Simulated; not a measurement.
in.yaml

```yaml
crystal:
  periodic: [false, false, false]
  atoms:
    - {symbol: C, position_ang: [0.018381, -0.037867, 0.038206]}
    - {symbol: H, position_ang: [0.383031, 0.712125, 0.786186]}
    - {symbol: H, position_ang: [-0.355818, -0.782911, 0.786414]}
    - {symbol: H, position_ang: [-0.636390, 1.311048, -1.322797]}
    - {symbol: H, position_ang: [0.390151, -0.789039, -0.705070]}
basis:
  gaussian: {orbitals: "6-31G*"}
total_charge: 1
magnetization: {spin_polarized: false, initial_magnetization: 1}
hamiltonian: {xc: r2scan}
correlation: {method: sc_nevpt2, electrons: all, active_space: {window: {electrons: 3, orbitals: 3}}}
```

```sh
$ dft run in.yaml --threads 1 --pin off --events-out ev --progress --plain --max-ram 2393MiB
```

Q: How does this run end?

A: Refused. The input was made wrong on purpose (active space on a functional), so the run isn't a sound calculation of what was asked.
```
Error: invalid value for `correlation.active_space`: it starts from restricted Hartree–Fock orbitals; set hamiltonian.xc: hf without magnetization.spin_polarized
```

Timing: the run behind this (5 atoms in its input) lasted 0.03 s of wall time on one thread of Arm Neoverse V1. The host was shared with other jobs. The program was a development build.
